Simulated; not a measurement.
Results of PBEsol-D3(BJ) (plane waves, PAW) for chalcopyrite CdSnP2.

Run with plane-wave cutoff 520 eV, 8×8×8 k mesh, Fermi–Dirac smearing 0.01 eV, scalar-relativistic PAW data made under PBE.

On both sides of the equilibrium volume: at 23.833 Å³/atom the pressure is 1.48 GPa and the direct gap at Γ 0.578 eV; at 24.806 Å³/atom they are -1.34 GPa and 0.400 eV. The fitted bulk modulus is 70.4 GPa.

Problem. Work out the volume deformation potential of this gap and its pressure coefficient, in two ways.

Solution. a_V = dE_g/d ln V = (0.400 − 0.578)/ln(24.806/23.833) = -4.45 eV. Since dP = −B d ln V, dE_g/dP = −a_V/B = 63 meV/GPa. Straight from the pressures: (0.578 − 0.400)/(1.48 − (-1.34)) = 63 meV/GPa. At this level and over this range the gap at Γ widens under pressure.

Spin–orbit coupling is not included.

Note: the relaxation could not lower the start's symmetry, so the cell can be a saddle point above a distorted one; the bulk modulus comes from volumes at which shape and atoms were relaxed.
